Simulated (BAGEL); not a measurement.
# BPH3Cl (SMILES PBCl): a chain of runs

Wanted: the energy (HF/cc-pVDZ-DK), then a single-point energy (CASSCF(2,2)/cc-pVDZ-DK) of BPH3Cl. 

The results are computed with BAGEL 1.2.2.

2 further runs of the same task are left out: 2 set aside as unsound or not needed.

**1. Starting point**

The species is BPH3Cl (6 atoms), meant as a singlet with charge 0. SMILES: `PBCl`. All atoms were displaced at random from a relaxed shape.

Bond lengths: P1–B2 1.866 Å, B2–Cl3 1.599 Å, P1–H4 1.396 Å, P1–H5 1.297 Å, B2–H6 1.150 Å. Angles: P1–B2–Cl3 120.9°, P1–B2–H6 121.9°, Cl3–B2–H6 116.7°, B2–P1–H4 99.6°, B2–P1–H5 105.6°, H4–P1–H5 92.9°.

**2. A single-point energy at HF/cc-pVDZ-DK (DKH2, density fitting with tzvpp-jkfit) (run 1)**

The input, calc.json:

```json
{ "bagel": [

{
  "title": "molecule",
  "basis": "cc-pvdz-dk.json",
  "df_basis": "tzvpp-jkfit",
  "angstrom": true,
  "dkh": true,
  "finite_nucleus": true,
  "geometry": [
    { "atom": "P", "xyz": [      -0.282782,       0.548393,      -0.899630 ] },
    { "atom": "B", "xyz": [       0.782371,      -0.340680,       0.348546 ] },
    { "atom": "Cl", "xyz": [       0.639355,      -1.917115,       0.577044 ] },
    { "atom": "H", "xyz": [      -1.427970,      -0.248381,      -0.839370 ] },
    { "atom": "H", "xyz": [      -0.844211,       1.519383,      -0.249052 ] },
    { "atom": "H", "xyz": [       1.468965,       0.226770,       1.075390 ] }
  ]
},

{ "title": "hf" },

{ "title": "print", "file": "orbitals.molden", "orbitals": true }

]}
```

The basis set cc-pVDZ-DK is read from a file made from the Basis Set Exchange's data (not shown).

Run with:

```console
BAGEL_NUM_THREADS=1 BAGEL calc.json > calc.out
```

What it wrote:

```text
* using 1 threads per process

  ===============================================================
  ===============================================================

  *** Geometry ***

  { "atom" : "P", "xyz" : [     -0.534381,      1.036313,     -1.700054 ] },
  { "atom" : "B", "xyz" : [      1.478467,     -0.643792,      0.658656 ] },
  { "atom" : "Cl", "xyz" : [      1.208206,     -3.622822,      1.090455 ] },
  { "atom" : "H", "xyz" : [     -2.698472,     -0.469372,     -1.586179 ] },
  { "atom" : "H", "xyz" : [     -1.595328,      2.871218,     -0.470640 ] },
  { "atom" : "H", "xyz" : [      2.775942,      0.428533,      2.032193 ] },

  Number of auxiliary basis functions:      385

  Since a DF basis is specified, we compute 2- and 3-index integrals:
    o Being stored without compression. Storage requirement is 0.013 GB

  Number of basis functions:       65
  Number of electrons      :       40

    * METHOD: MOLECULE                             0.13

  *** RHF ***

  === Nuclear Repulsion ===
   123.0459446203

      * DIIS with orbital gradients will be used.

  === RHF iteration (cc-pvdz-dk.json) ===
      0       -824.35588967          0.01001033           0.03
      1       -824.41175897          0.00352343           0.03
      2       -824.41796544          0.00132976           0.03
      3       -824.41896921          0.00025460           0.03
      4       -824.41902477          0.00010770           0.03
      5       -824.41903727          0.00003334           0.03
      6       -824.41903874          0.00001161           0.03
      7       -824.41903892          0.00000377           0.03
      8       -824.41903894          0.00000128           0.03
      9       -824.41903894          0.00000045           0.03
     10       -824.41903894          0.00000015           0.03
     11       -824.41903894          0.00000005           0.03
     12       -824.41903894          0.00000002           0.03
     13       -824.41903894          0.00000001           0.03
    * SCF iteration converged.

    * Permanent dipole moment:
           (    0.073171,    -0.086708,    -0.282419) a.u.

    * METHOD: HF                                   0.57

    * METHOD: PRINT                                0.01

  ===============================================================
```

Wall time 0.85 s (1 thread of Arm Neoverse V1, shared host); peak memory 0.14 GiB.

**3. The energy at CASSCF(2,2)/cc-pVDZ-DK (DKH2, density fitting with tzvpp-jkfit, 2 states averaged) (run 2)**

The input, job.json:

```json
{ "bagel": [

{
  "title": "molecule",
  "basis": "cc-pvdz-dk.json",
  "df_basis": "tzvpp-jkfit",
  "angstrom": true,
  "dkh": true,
  "finite_nucleus": true,
  "geometry": [
    { "atom": "P", "xyz": [      -0.282782,       0.548393,      -0.899630 ] },
    { "atom": "B", "xyz": [       0.782371,      -0.340680,       0.348546 ] },
    { "atom": "Cl", "xyz": [       0.639355,      -1.917115,       0.577044 ] },
    { "atom": "H", "xyz": [      -1.427970,      -0.248381,      -0.839370 ] },
    { "atom": "H", "xyz": [      -0.844211,       1.519383,      -0.249052 ] },
    { "atom": "H", "xyz": [       1.468965,       0.226770,       1.075390 ] }
  ]
},

{ "title": "hf" },

{ "title": "casscf", "nstate": 2, "nact": 2, "nclosed": 19, "active": [13, 24], "maxiter": 200, "natocc": true },

{ "title": "print", "file": "orbitals.molden", "orbitals": true }

]}
```

The basis set cc-pVDZ-DK is read from a file made from the Basis Set Exchange's data (not shown).

Run with:

```console
BAGEL_NUM_THREADS=1 BAGEL job.json > job.out
```

What it wrote:

```text
* using 1 threads per process

  ===============================================================
  ===============================================================

  *** Geometry ***

  { "atom" : "P", "xyz" : [     -0.534381,      1.036313,     -1.700054 ] },
  { "atom" : "B", "xyz" : [      1.478467,     -0.643792,      0.658656 ] },
  { "atom" : "Cl", "xyz" : [      1.208206,     -3.622822,      1.090455 ] },
  { "atom" : "H", "xyz" : [     -2.698472,     -0.469372,     -1.586179 ] },
  { "atom" : "H", "xyz" : [     -1.595328,      2.871218,     -0.470640 ] },
  { "atom" : "H", "xyz" : [      2.775942,      0.428533,      2.032193 ] },

  Number of auxiliary basis functions:      385

  Since a DF basis is specified, we compute 2- and 3-index integrals:
    o Being stored without compression. Storage requirement is 0.013 GB

  Number of basis functions:       65
  Number of electrons      :       40

    * METHOD: MOLECULE                             0.14

  *** RHF ***

  === Nuclear Repulsion ===
   123.0459446203

      * DIIS with orbital gradients will be used.

  === RHF iteration (cc-pvdz-dk.json) ===
      0       -824.35588967          0.01001033           0.03
      1       -824.41175897          0.00352343           0.03
      2       -824.41796544          0.00132976           0.03
      3       -824.41896921          0.00025460           0.03
      4       -824.41902477          0.00010770           0.03
      5       -824.41903727          0.00003334           0.03
      6       -824.41903874          0.00001161           0.03
      7       -824.41903892          0.00000377           0.03
      8       -824.41903894          0.00000128           0.03
      9       -824.41903894          0.00000045           0.03
     10       -824.41903894          0.00000015           0.03
     11       -824.41903894          0.00000005           0.04
     12       -824.41903894          0.00000002           0.04
     13       -824.41903894          0.00000001           0.03
    * SCF iteration converged.

    * Permanent dipole moment:
           (    0.073171,    -0.086708,    -0.282419) a.u.

    * METHOD: HF                                   0.60

  ---------------------------
      CASSCF calculation
  ---------------------------

    ==== Active orbitals : =====
         Orbital 13
         Orbital 24
    ============================

    * nstate   :      2
    * nclosed  :     19
    * nact     :      2
    * nvirt    :     44
  === CASSCF iteration (cc-pvdz-dk.json) ===

    * Using the second-order algorithm

      0  0      -824.41925910     6.39e-03      0.02
      0  1      -823.54011719     0.00e+00      0.02

      1  0      -824.41663567     2.06e-03      0.28
      1  1      -823.55840862     0.00e+00      0.28

      2  0      -824.41434757     5.36e-03      0.33
      2  1      -823.62459188     0.00e+00      0.33

      3  0      -824.40860055     7.67e-03      0.23
      3  1      -824.00202740     0.00e+00      0.23

      4  0      -824.41711965     2.93e-03      0.29
      4  1      -824.04983561     0.00e+00      0.29

      5  0      -824.41742339     1.70e-03      0.28
      5  1      -824.07163617     0.00e+00      0.28

      6  0      -824.41582489     2.31e-03      0.24
      6  1      -824.12068911     0.00e+00      0.24

      7  0      -824.40512457     4.79e-03      0.19
      7  1      -824.21872124     0.00e+00      0.19

      8  0      -824.41314951     2.97e-04      0.18
      8  1      -824.22043968     0.00e+00      0.18

      9  0      -824.41405065     1.14e-04      0.18
      9  1      -824.21996558     0.00e+00      0.18

     10  0      -824.41417850     3.62e-05      0.19
     10  1      -824.21986768     0.00e+00      0.19

     11  0      -824.41419697     1.05e-05      0.19
     11  1      -824.21985163     0.00e+00      0.19

     12  0      -824.41420177     3.00e-06      0.21
     12  1      -824.21984702     0.00e+00      0.21

     13  0      -824.41420314     8.60e-07      0.18
     13  1      -824.21984568     0.00e+00      0.18

     14  0      -824.41420353     2.46e-07      0.22
     14  1      -824.21984529     0.00e+00      0.22

     15  0      -824.41420364     7.05e-08      0.19
     15  1      -824.21984518     0.00e+00      0.19

     16  0      -824.41420367     2.02e-08      0.18
     16  1      -824.21984515     0.00e+00      0.18

     17  0      -824.41420368     5.78e-09      0.18
     17  1      -824.21984514     0.00e+00      0.18

    * Second-order optimization converged. *

     guess   0:   closed 1.                   open ..
     guess   1:   closed ..                   open 11

  === FCI iteration ===

      0  0      -824.41386964     6.50e-03      0.00
      0  1      -824.21984304     4.04e-04      0.00

      1  0 *    -824.41420368     2.24e-16      0.00
      1  1 *    -824.21984514     2.37e-16      0.00

     * ci vector, state   0, <S^2> = 0.0000
       2.     0.9946238125
       ab    -0.0709344843
       ba    -0.0709344843

     * ci vector, state   1, <S^2> = 0.0000
       ab     0.7035398347
       ba     0.7035398347
       2.     0.1002830596

    * METHOD: CASSCF                               3.92

    * METHOD: PRINT                                0.01

  ===============================================================
```

Wall time 4.8 s (1 thread of Arm Neoverse V1, shared host); peak memory 0.14 GiB.

**4. Outcome**

| quantity | value |
| --- | --- |
| run 1, HF/cc-pVDZ-DK: total energy | -824.41904 Eh |
| run 1, HF/cc-pVDZ-DK: dipole moment | 0.77 D |
| run 1, HF/cc-pVDZ-DK: HOMO energy | -9.72 eV |
| run 1, HF/cc-pVDZ-DK: LUMO energy | 2.28 eV |
| run 1, HF/cc-pVDZ-DK: HOMO–LUMO gap | 12.00 eV |
| run 2, CASSCF(2,2)/cc-pVDZ-DK: energy of the lowest of 2 roots | -824.41420 Eh |
| run 2, CASSCF(2,2)/cc-pVDZ-DK: lowest excitation energy within this active space | 5.29 eV |

What this shows: The orbitals (run 2, CASSCF(2,2)/cc-pVDZ-DK) are averaged over several states, so each root lies above its own optimum (it can stand above Hartree-Fock), and forces and dipoles share that bias.
